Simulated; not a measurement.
Born–Oppenheimer molecular dynamics of CO + H2S (5 atoms, charge 0, multiplicity 1). It starts from a relaxed structure.

Theory: RKS PBE-D4/cc-pVDZ.

```
ensemble        : NVT, Langevin thermostat
time step       : 0.5 fs
steps asked     : 166
set temperature : 100 K
friction        : 0.01 /fs
seed            : 896627
```

First frame:

```xyz
5
Properties=species:S:1:pos:R:3
S 0.534 0.181 -1.967
H -0.742 -0.243 -2.207
H 0.344 0.118 -0.614
C -0.006 -0.006 1.825
O -0.130 -0.051 2.962
```

(1) What does the run give?

(2) What happens to the structure?

(3) How do temperature and energy run in time?

## Answers

(1) All steps were run.

| Property | Result |
| --- | --- |
| steps done | 166 |
| time covered | 83 fs |
| mean temperature over the second half | 76 K |
| spread of the potential energy over the second half | 1.6 meV per atom |
| mean potential energy of the second half above the start | 3.1 meV per atom |

The mean temperature of the second half is 24 % below the set value. A run of 0.083 ps of so small a system gives no equilibrium averages.

(2) The same pairs are bonded in the first frame and the last. Pairs count as bonded within 1.25 times the sum of covalent radii (0.12 Å more for H–H). Another seed would give other details.

(3) 
```tsv
time (fs)	T (K)	potential energy less start (eV)
0	80	0.000
4	48	0.020
8	43	0.010
12	62	0.010
16	62	0.014
20	61	0.011
24	57	0.013
28	90	0.007
32	79	0.012
36	94	0.016
40	109	0.007
44	80	0.014
48	85	0.012
52	80	0.007
56	86	0.008
60	88	0.016
64	81	0.007
68	62	0.022
72	68	0.020
76	74	0.015
80	34	0.040
```

The run took 71 s on 1 thread of AMD EPYC 7B13 (Zen 3), on a shared host, peak memory 0.1 GiB.
